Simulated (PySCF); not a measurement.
Predicted microwave data (PBE0-D3(BJ)/def2-SVP geometry optimisation, gas phase (PySCF)) for one isomer of C5H13N:

- Rotational constants: A = 6889, B = 1820, C = 1564 MHz
- Dipole components: |μa| = 0.27 D, |μb| = 0.65 D, |μc| = 0.60 D
- Inertial defect: -27.91 u·Å²
- κ: -0.90

Problem. Which structure is it? (One computed conformer of each.)
A. N-methyl-tert-butylamine (`CNC(C)(C)C`)
B. `[CH3:1][NH:2][CH2:3][CH:4]([CH3:5])[CH3:6]` with C1–N2–C3–C4 -178°, N2–C3–C4–C5 -175° (N-methylisobutylamine)
C. `[CH3:1][CH2:2][CH2:3][CH2:4][NH:5][CH3:6]` with C1–C2–C3–C4 179°, C2–C3–C4–N5 177°, C3–C4–N5–C6 180°
D. `[CH3:1][CH2:2][CH2:3][NH:4][CH2:5][CH3:6]` with C1–C2–C3–N4 61°, C2–C3–N4–C5 -178°, C3–N4–C5–C6 -179° (N-ethylpropylamine)

Solution. B. It is CNCC(C)C, a near-prolate asymmetric top, point group C1. The candidates at the same level (rigid rotor, commonest isotopes):

| SMILES | A (MHz) | B (MHz) | C (MHz) | μa (D) | μb (D) | μc (D) | Δ (u·Å²) | point group | rotor |
| --- | --- | --- | --- | --- | --- | --- | --- | --- | --- |
| CNCC(C)C | 6889 | 1820 | 1564 | 0.27 | 0.65 | 0.60 | -27.91 | C1 | near-prolate asymmetric top |
| CCCNCC | 8374 | 1498 | 1374 | 0.28 | 0.62 | 0.50 | -29.87 | C1 | near-prolate asymmetric top |
| CCCCNC | 15812 | 1182 | 1142 | 0.02 | 0.16 | 0.81 | -16.84 | – | near-prolate asymmetric top |
| CNC(C)(C)C | 4372 | 2641 | 2632 | 0.02 | 0.03 | 0.80 | -114.91 | – | – |

`CNC(C)(C)C` has C 68 % too high; `CCCCNC` has A 130 % too high; `CCCNCC` has A 22 % too high. No structure here is proved a minimum.

Cost: 4 timed runs behind this (PBE0-D3(BJ)/def2-SVP geometry optimisation; inputs of 19 atoms) needed 18 to 68 s of wall time each, on one thread of various AMD EPYC and Arm Neoverse processors (where recorded). Some hosts were shared with other jobs.
